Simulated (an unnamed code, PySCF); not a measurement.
Complex: CH4O (SMILES CO) (first 6 atoms) with CH5N (SMILES CN); geometry from B3LYP-D3(BJ)/def2-TZVP, rigid monomers moved along the line of their centres of mass till H6···N8 is 3.39 Å.
(charge 0, multiplicity 1):
```json
[
 {"atom": "C", "x (Å)": "0.7367", "y (Å)": "0.2766", "z (Å)": "0.2620"},
 {"atom": "O", "x (Å)": "0.5017", "y (Å)": "-0.9136", "z (Å)": "0.9811"},
 {"atom": "H", "x (Å)": "-0.1938", "y (Å)": "0.7666", "z (Å)": "-0.0550"},
 {"atom": "H", "x (Å)": "1.3031", "y (Å)": "0.0207", "z (Å)": "-0.6346"},
 {"atom": "H", "x (Å)": "1.3266", "y (Å)": "1.0048", "z (Å)": "0.8358"},
 {"atom": "H", "x (Å)": "0.0076", "y (Å)": "-0.6872", "z (Å)": "1.7961"},
 {"atom": "C", "x (Å)": "0.2394", "y (Å)": "0.1585", "z (Å)": "5.7694"},
 {"atom": "N", "x (Å)": "-0.9730", "y (Å)": "-0.1196", "z (Å)": "4.9911"},
 {"atom": "H", "x (Å)": "0.7458", "y (Å)": "1.0241", "z (Å)": "5.3418"},
 {"atom": "H", "x (Å)": "0.9177", "y (Å)": "-0.6901", "z (Å)": "5.6840"},
 {"atom": "H", "x (Å)": "0.0581", "y (Å)": "0.3549", "z (Å)": "6.8319"},
 {"atom": "H", "x (Å)": "-1.6145", "y (Å)": "0.6638", "z (Å)": "5.0234"},
 {"atom": "H", "x (Å)": "-1.4660", "y (Å)": "-0.9230", "z (Å)": "5.3631"}
]
```

Counterpoise-corrected where a basis set is named; no monomer relaxation.

Correlated levels freeze the cores.

The values were computed with the unnamed code; PySCF for the dispersion terms. Values without a source in brackets are computed.

PBE/def2-TZVPPD gives -1.96 kcal/mol for the interaction energy.

Predict the shift from PBE, with its sign, for: PBE-D3(BJ)/def2-TZVPPD, r2SCAN/def2-TZVPPD, PBE0/def2-TZVPPD, wB97M-V/def2-TZVPPD, MP2/aug-cc-pVDZ, CCSD(T)/aug-cc-pVDZ.

PBE-D3(BJ)/def2-TZVPPD -0.28; r2SCAN/def2-TZVPPD 0.09; PBE0/def2-TZVPPD 0.08; wB97M-V/def2-TZVPPD -0.10; MP2/aug-cc-pVDZ -0.08; CCSD(T)/aug-cc-pVDZ -0.07 kcal/mol. 2 of 6 lie above PBE; the widest gap is to PBE-D3(BJ)/def2-TZVPPD.
